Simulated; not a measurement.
Stretching the P1–P2 bond in P2 (multiplicity 1 held). Energies count from the point at 1.889 Å.


R- and RO- levels are restricted; in cc, def2 and unpolarised 6-31G sets they are followed outwards from rest. Unrestricted levels (U-) break spin symmetry where that is lower. Active spaces are followed from rest. Levels need not reach the same state.

Cores are frozen in the correlated methods.

Programs: an electronic-structure code with Gaussian orbitals.

Energies in kJ/mol.

| R (Å) | R-HF/cc-pV(T+d)Z | U-HF/cc-pV(T+d)Z | R-CCSDT/cc-pV(T+d)Z | FIC-MRCISD+Q on CASSCF(10,8)/cc-pV(T+d)Z |
|---|---|---|---|---|
| 1.512 | ? | 465 | 511 | 515 |
| 1.701 | 62 | 81 | 100 | 103 |
| 1.889 | 0 | 0 | 0 | 0 |
| 2.078 | 83 | 10 | 36 | 32 |
| 2.267 | 226 | 53 | 124 | 114 |
| 2.551 | ? | 127 | 261 | 243 |
| 2.834 | ? | 164 | 336 | 337 |
| 3.307 | 977 | 176 | 271 | 409 |
| 3.779 | 1184 | 177 | 216 | 430 |
| 4.346 | 1351 | 178 | 195 | 437 |
| 5.102 | 1490 | 178 | 187 | 439 |
| 6.046 | 1589 | 178 | 183 | 439 |
| 7.558 | 1672 | 178 | 180 | 439 |

### Question
What belongs in the gaps?

### Answer

- 2.834, R-HF/cc-pV(T+d)Z: 685
- 1.512, R-HF/cc-pV(T+d)Z: 446
- 2.551, R-HF/cc-pV(T+d)Z: 464

Doubts at one or more of the structures used: a restricted determinant that unrestricted orbitals would lower (R-HF/cc-pV(T+d)Z, R-CCSDT/cc-pV(T+d)Z); a spin-contaminated determinant (U-HF/cc-pV(T+d)Z); other coupled-cluster roots lie near (R-CCSDT/cc-pV(T+d)Z); T1 above 0.05 (R-CCSDT/cc-pV(T+d)Z).
